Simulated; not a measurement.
A run for the program: R-B3LYP/def2-TZVPPD on C3H6 (SMILES C=CC) with ghost functions, monomers drawn apart or pushed together. Files ending in .json are basis or fitting sets from the Basis Set Exchange.

Input:
```yaml
crystal:
  periodic: [false, false, false]
  atoms:
    - {symbol: C, position_ang: [0.18855222, -0.71902091, 6.31876696]}
    - {symbol: C, position_ang: [-0.45626570, 0.40828409, 6.04084634]}
    - {symbol: C, position_ang: [0.18855960, 1.72300130, 5.74135721]}
    - {symbol: H, position_ang: [1.27179491, -0.75607715, 6.36071643]}
    - {symbol: H, position_ang: [-0.34032402, -1.64148199, 6.52196811]}
    - {symbol: H, position_ang: [-1.54277689, 0.39467895, 6.01079714]}
    - {symbol: H, position_ang: [-0.15998782, 2.49510099, 6.43291939]}
    - {symbol: H, position_ang: [1.27535203, 1.66066167, 5.81579707]}
    - {symbol: H, position_ang: [-0.07189628, 2.05213104, 4.73196116]}
basis:
  gaussian:
    orbitals: def2-TZVPPD.json
    ghost_atoms:
      - {symbol: N, position_ang: [-0.21105797, -0.20862367, 0.53718832]}
      - {symbol: H, position_ang: [-0.71184606, -0.85499415, -0.06195207]}
      - {symbol: H, position_ang: [0.73846623, -0.14825967, 0.18706968]}
      - {symbol: H, position_ang: [-0.16549372, -0.62345653, 1.46245548]}
hamiltonian:
  xc: {name: B3LYP}
scf: {lower_state_search: off}
```

Program output:

```
WARN dft: RAYON_NUM_THREADS=1 ignored (pool sized by the plan → 1); use --threads N
Functional definition: B3LYP
these checks for a lower state are left out or cut short: stability, starts, cluster_reference, orbital_swaps, neighbouring_geometries, increment
integrals: 0.17 GiB planned
1209 factors; their error is unknown
mean field: 1.68 GiB planned
mean field evaluation 1: about -3200.9759 eV, gradient 6.1e1 eV
mean field evaluation 2: about -3195.8890 eV, gradient 7.3e1 eV
mean field evaluation 4: about -3209.8018 eV, gradient 6.0e0 eV
mean field evaluation 8: about -3209.8843 eV, gradient 5.3e-2 eV
mean field evaluation 16: about -3209.8633 eV, gradient 1.6e-5 eV
mean field -3209.86329643 eV, -117.9603004202 hartree, gradient 4.4e-6 eV, S^2 0.000000; 0 other end points of the search recorded, 0 dependent functions left out
reference -3209.86355895 eV, -117.9603100676 hartree; 12, 12 occupied and 289, 289 virtual orbitals, 1209 factors
Total energy: -3209.86355895 eV, -117.9603100676 hartree
Checks for a lower state left out: stability, starts, cluster_reference, orbital_swaps, neighbouring_geometries, increment
```

Self-consistency was reached.

Cost: very roughly 4 core-seconds.
